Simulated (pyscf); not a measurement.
One four-centre exchange on the singlet surface with elements of a group swapped. ωB97M-D3(BJ)/def2-TZVP, kcal/mol, from the separated reactants. PySCF, gas phase, ωB97X-D3(BJ)/def2-SVP geometries.

| step | barrier | reaction energy | imaginary mode (i cm⁻¹) |
|---|---|---|---|
| `[CH4]` + `[OH][In]([OH])[OH]` → `[CH3][In]([OH])[OH]` + `[OH2]` | 27.6 | +7.6 | 1478 |
| `[CH4]` + `[OH][Ga]([OH])[OH]` → `[CH3][Ga]([OH])[OH]` + `[OH2]` | 33.3 | +15.1 | 1442 |
| `[CH4]` + `[OH][Al]([OH])[OH]` → `[CH3][Al]([OH])[OH]` + `[OH2]` | 33.2 | +33.3 | 1341 |

Row 1: On the reactant side the descent ends in a complex, 6.0 kcal/mol under the separated species and 32.1 kcal/mol under the saddle at ωB97X-D3(BJ)/def2-TZVP. On the product side the descent ends in an adduct with a In–O contact, 16.6 kcal/mol under the separated species and 35.3 kcal/mol under the saddle at ωB97X-D3(BJ)/def2-TZVP. Row 2: On the product side the descent ends in an adduct with a Ga–O contact, 15.1 kcal/mol under the separated species and 32.3 kcal/mol under the saddle at ωB97X-D3(BJ)/def2-TZVP. Row 3: On the product side the descent ends in an adduct with a Al–O contact, 20.9 kcal/mol under the separated species and 20.1 kcal/mol under the saddle at ωB97X-D3(BJ)/def2-TZVP. Each row is the saddle that its search found. The separated In(OH)₃ is a polar conformer (dipole 2.8 D), whereas Ga(OH)₃ and Al(OH)₃ are the threefold, nonpolar one, so row 1's energies from the separated reactants aren't strictly like for like with the others. Elements up to Kr have no core potential and no relativistic terms here. Elements past Kr carry the def2 core potentials, without spin-orbit coupling.
